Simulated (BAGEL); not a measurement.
# C5H12S (SMILES CCCCSC) at HF/6-31G(d) (density fitting with cc-pvqz-jkfit, spherical functions)

Aim: the vertical ionisation energy of C5H12S at HF/6-31G* (density fitting with cc-pvqz-jkfit, spherical functions), from 2 runs. 

Program for the calculation: BAGEL 1.2.2.

1 further run of the same task is left out (set aside as unsound or not needed). Runs told in other sessions of the task aren't counted.

## Step 1: The system as given

C5H12S: 18 atoms, total charge 0, spin state singlet. SMILES: `CCCCSC`. Geometry: relaxed at PBE0-D4/def2-TZVP. This is one conformer, not always the lowest.

Some bond lengths: C1–C2 1.518 Å, C2–C3 1.519 Å, C3–C4 1.520 Å, C4–S5 1.807 Å, S5–C6 1.796 Å, C1–H7 1.094 Å, C1–H8 1.094 Å, C1–H9 1.092 Å, C2–H10 1.094 Å, C2–H11 1.097 Å, C3–H12 1.097 Å, C3–H13 1.096 Å, C4–H14 1.094 Å, C4–H15 1.094 Å, C6–H16 1.090 Å, C6–H17 1.091 Å. Some angles: C1–C2–C3 112.7°, C2–C3–C4 114.1°, C3–C4–S5 115.7°, C4–S5–C6 100.4°, C1–C2–H10 110.1°, C1–C2–H11 109.7°, C3–C2–H10 109.0°, C3–C2–H11 109.0°, C2–C1–H7 111.1°, C2–C1–H8 111.4°.

## Step 2: The energy at HF/6-31G(d) (density fitting with cc-pvqz-jkfit, spherical functions)

Contents of calc.json:

```json
{ "bagel" : [

{
  "title" : "molecule",
  "basis" : "6-31gs.json",
  "df_basis" : "cc-pvqz-jkfit",
  "angstrom" : true,
  "geometry" : [
    { "atom" : "C", "xyz" : [       1.055610,      -0.480550,       2.329440 ] },
    { "atom" : "C", "xyz" : [       1.168940,      -0.245100,       0.833860 ] },
    { "atom" : "C", "xyz" : [      -0.016890,      -0.796250,       0.061620 ] },
    { "atom" : "C", "xyz" : [       0.050040,      -0.549800,      -1.436940 ] },
    { "atom" : "S", "xyz" : [      -0.003860,       1.182010,      -1.948900 ] },
    { "atom" : "C", "xyz" : [      -1.707260,       1.585930,      -1.546440 ] },
    { "atom" : "H", "xyz" : [       0.163220,       0.003200,       2.737010 ] },
    { "atom" : "H", "xyz" : [       0.985000,      -1.547380,       2.560830 ] },
    { "atom" : "H", "xyz" : [       1.920660,      -0.081950,       2.864070 ] },
    { "atom" : "H", "xyz" : [       1.260600,       0.825700,       0.628330 ] },
    { "atom" : "H", "xyz" : [       2.088100,      -0.707590,       0.454690 ] },
    { "atom" : "H", "xyz" : [      -0.086610,      -1.879390,       0.223800 ] },
    { "atom" : "H", "xyz" : [      -0.945540,      -0.375800,       0.464140 ] },
    { "atom" : "H", "xyz" : [       0.995160,      -0.925740,      -1.840160 ] },
    { "atom" : "H", "xyz" : [      -0.752230,      -1.082490,      -1.955840 ] },
    { "atom" : "H", "xyz" : [      -1.879100,       2.606020,      -1.891400 ] },
    { "atom" : "H", "xyz" : [      -1.895560,       1.548880,      -0.472570 ] },
    { "atom" : "H", "xyz" : [      -2.400270,       0.920270,      -2.065500 ] }
  ]
},

{ "title" : "hf" },

{ "title" : "print", "file" : "orbitals.molden", "orbitals" : true }

]}
```

The basis set 6-31G* is read from a file made from the Basis Set Exchange's data (not shown).

Command:

```bash
$ BAGEL_NUM_THREADS=1 BAGEL calc.json > calc.out
```

The log of the run:

```text
* using 1 threads per process

  ===============================================================
  ===============================================================

  *** Geometry ***

  { "atom" : "C", "xyz" : [      1.994814,     -0.908108,      4.402004 ] },
  { "atom" : "C", "xyz" : [      2.208976,     -0.463172,      1.575767 ] },
  { "atom" : "C", "xyz" : [     -0.031917,     -1.504694,      0.116445 ] },
  { "atom" : "C", "xyz" : [      0.094562,     -1.038971,     -2.715423 ] },
  { "atom" : "S", "xyz" : [     -0.007294,      2.233675,     -3.682887 ] },
  { "atom" : "C", "xyz" : [     -3.226254,      2.996973,     -2.922348 ] },
  { "atom" : "H", "xyz" : [      0.308441,      0.006047,      5.172199 ] },
  { "atom" : "H", "xyz" : [      1.861380,     -2.924124,      4.839267 ] },
  { "atom" : "H", "xyz" : [      3.629521,     -0.154863,      5.412308 ] },
  { "atom" : "H", "xyz" : [      2.382189,      1.560347,      1.187372 ] },
  { "atom" : "H", "xyz" : [      3.945937,     -1.337151,      0.859240 ] },
  { "atom" : "H", "xyz" : [     -0.163669,     -3.551532,      0.422921 ] },
  { "atom" : "H", "xyz" : [     -1.786812,     -0.710159,      0.877097 ] },
  { "atom" : "H", "xyz" : [      1.880580,     -1.749395,     -3.477398 ] },
  { "atom" : "H", "xyz" : [     -1.421509,     -2.045610,     -3.696002 ] },
  { "atom" : "H", "xyz" : [     -3.550984,      4.924664,     -3.574228 ] },
  { "atom" : "H", "xyz" : [     -3.582089,      2.926959,     -0.893028 ] },
  { "atom" : "H", "xyz" : [     -4.535853,      1.739058,     -3.903229 ] },

  Number of auxiliary basis functions:     1290

  Since a DF basis is specified, we compute 2- and 3-index integrals:
    o Being stored without compression. Storage requirement is 0.129 GB

  Number of basis functions:      112
  Number of electrons      :       58

    * METHOD: MOLECULE                             2.75

  *** RHF ***

  === Nuclear Repulsion ===
   306.8756899289

      * DIIS with orbital gradients will be used.

  === RHF iteration (6-31gs.json) ===
      0       -593.68677303          0.01164938           0.58
      1       -593.81732893          0.00388741           0.57
      2       -593.83257858          0.00140289           0.58
      3       -593.83462714          0.00012772           0.56
      4       -593.83465203          0.00004442           0.55
      5       -593.83465500          0.00001053           0.61
      6       -593.83465521          0.00000339           0.58
      7       -593.83465523          0.00000114           0.58
      8       -593.83465523          0.00000039           0.59
      9       -593.83465523          0.00000014           0.60
     10       -593.83465523          0.00000005           0.57
     11       -593.83465523          0.00000002           0.53
     12       -593.83465523          0.00000001           0.56
    * SCF iteration converged.

    * Permanent dipole moment:
           (    0.449085,     0.390614,    -0.315014) a.u.

    * METHOD: HF                                   8.52

    * METHOD: PRINT                                0.02

  ===============================================================
```

Wall time 12 s (1 thread of Arm Neoverse V2, shared host); peak memory 0.42 GiB.

## Step 3: The doublet cation, same level

Contents of job.json:

```json
{ "bagel": [

{
  "title": "molecule",
  "basis": "6-31gs.json",
  "df_basis": "cc-pvqz-jkfit",
  "angstrom": "true",
  "geometry": [
    { "atom": "C", "xyz": [    1.055610,   -0.480550,    2.329440 ] },
    { "atom": "C", "xyz": [    1.168940,   -0.245100,    0.833860 ] },
    { "atom": "C", "xyz": [   -0.016890,   -0.796250,    0.061620 ] },
    { "atom": "C", "xyz": [    0.050040,   -0.549800,   -1.436940 ] },
    { "atom": "S", "xyz": [   -0.003860,    1.182010,   -1.948900 ] },
    { "atom": "C", "xyz": [   -1.707260,    1.585930,   -1.546440 ] },
    { "atom": "H", "xyz": [    0.163220,    0.003200,    2.737010 ] },
    { "atom": "H", "xyz": [    0.985000,   -1.547380,    2.560830 ] },
    { "atom": "H", "xyz": [    1.920660,   -0.081950,    2.864070 ] },
    { "atom": "H", "xyz": [    1.260600,    0.825700,    0.628330 ] },
    { "atom": "H", "xyz": [    2.088100,   -0.707590,    0.454690 ] },
    { "atom": "H", "xyz": [   -0.086610,   -1.879390,    0.223800 ] },
    { "atom": "H", "xyz": [   -0.945540,   -0.375800,    0.464140 ] },
    { "atom": "H", "xyz": [    0.995160,   -0.925740,   -1.840160 ] },
    { "atom": "H", "xyz": [   -0.752230,   -1.082490,   -1.955840 ] },
    { "atom": "H", "xyz": [   -1.879100,    2.606020,   -1.891400 ] },
    { "atom": "H", "xyz": [   -1.895560,    1.548880,   -0.472570 ] },
    { "atom": "H", "xyz": [   -2.400270,    0.920270,   -2.065500 ] }
  ]
},
{
  "title": "uhf",
  "charge": 1,
  "nopen": 1
},
{
  "title": "print",
  "file": "orbitals.molden",
  "orbitals": "true"
}

]}
```

The basis set 6-31G* is read from a file made from the Basis Set Exchange's data (not shown).

Command:

```bash
$ BAGEL_NUM_THREADS=1 BAGEL job.json > job.out
```

The log of the run:

```text
* using 1 threads per process

  ===============================================================
  ===============================================================

  *** Geometry ***

  { "atom" : "C", "xyz" : [      1.994814,     -0.908108,      4.402004 ] },
  { "atom" : "C", "xyz" : [      2.208976,     -0.463172,      1.575767 ] },
  { "atom" : "C", "xyz" : [     -0.031917,     -1.504694,      0.116445 ] },
  { "atom" : "C", "xyz" : [      0.094562,     -1.038971,     -2.715423 ] },
  { "atom" : "S", "xyz" : [     -0.007294,      2.233675,     -3.682887 ] },
  { "atom" : "C", "xyz" : [     -3.226254,      2.996973,     -2.922348 ] },
  { "atom" : "H", "xyz" : [      0.308441,      0.006047,      5.172199 ] },
  { "atom" : "H", "xyz" : [      1.861380,     -2.924124,      4.839267 ] },
  { "atom" : "H", "xyz" : [      3.629521,     -0.154863,      5.412308 ] },
  { "atom" : "H", "xyz" : [      2.382189,      1.560347,      1.187372 ] },
  { "atom" : "H", "xyz" : [      3.945937,     -1.337151,      0.859240 ] },
  { "atom" : "H", "xyz" : [     -0.163669,     -3.551532,      0.422921 ] },
  { "atom" : "H", "xyz" : [     -1.786812,     -0.710159,      0.877097 ] },
  { "atom" : "H", "xyz" : [      1.880580,     -1.749395,     -3.477398 ] },
  { "atom" : "H", "xyz" : [     -1.421509,     -2.045610,     -3.696002 ] },
  { "atom" : "H", "xyz" : [     -3.550984,      4.924664,     -3.574228 ] },
  { "atom" : "H", "xyz" : [     -3.582089,      2.926959,     -0.893028 ] },
  { "atom" : "H", "xyz" : [     -4.535853,      1.739058,     -3.903229 ] },

  Number of auxiliary basis functions:     1290

  Since a DF basis is specified, we compute 2- and 3-index integrals:
    o Being stored without compression. Storage requirement is 0.129 GB

  Number of basis functions:      112
  Number of electrons      :       58

    * METHOD: MOLECULE                             2.52

  *** Open-shell HF ***

  === Nuclear Repulsion ===
   306.8756899289

      * DIIS with orbital gradients will be used.

  === UHF iteration (6-31gs.json) ===
      0       -593.37580059          0.02394953           0.95
      1       -593.53342983          0.00846545           0.92
      2       -593.55504128          0.00392333           0.92
      3       -593.55961511          0.00093032           0.92
      4       -593.56050839          0.00024914           0.92
      5       -593.56059728          0.00010917           0.92
      6       -593.56062738          0.00002672           0.92
      7       -593.56063082          0.00001564           0.92
      8       -593.56063223          0.00001129           0.92
      9       -593.56063351          0.00000662           0.92
     10       -593.56063386          0.00000298           0.92
     11       -593.56063389          0.00000111           0.92
     12       -593.56063391          0.00000043           0.92
     13       -593.56063392          0.00000019           0.92
     14       -593.56063393          0.00000011           0.92
     15       -593.56063393          0.00000006           0.92
     16       -593.56063393          0.00000003           0.92
     17       -593.56063393          0.00000002           0.91
     18       -593.56063393          0.00000001           0.92
     19       -593.56063393          0.00000001           0.92
    * SCF iteration converged.

    * S^2 (UHF) is 0.7634

    * Permanent dipole moment:
           (    0.975912,    -0.554790,     1.535030) a.u.

    * METHOD: UHF                                 19.27

    * METHOD: PRINT                                0.02

  ===============================================================
```

Run time: 22 s. Hardware: 1 thread of Arm Neoverse V2, shared host; peak memory 0.42 GiB.

## Step 4: What came out

Level: HF/6-31G* (density fitting with cc-pvqz-jkfit, spherical functions).

```
                                          quantity          value
                      singlet C5H12S: total energy  -593.83466 Eh
                     singlet C5H12S: dipole moment         1.71 D
                       singlet C5H12S: HOMO energy       -9.00 eV
                       singlet C5H12S: LUMO energy        5.42 eV
                     singlet C5H12S: HOMO–LUMO gap       14.43 eV
                      doublet cation: total energy  -593.56063 Eh
                              doublet cation: ⟨S²⟩          0.763
vertical ionisation energy (to the doublet cation)       7.456 eV
```

What this shows: Removing an electron at fixed nuclei costs 7.46 eV (719 kJ/mol). −ε(HOMO) before ionisation, 9.00 eV, is 1.55 eV above this ionisation energy.
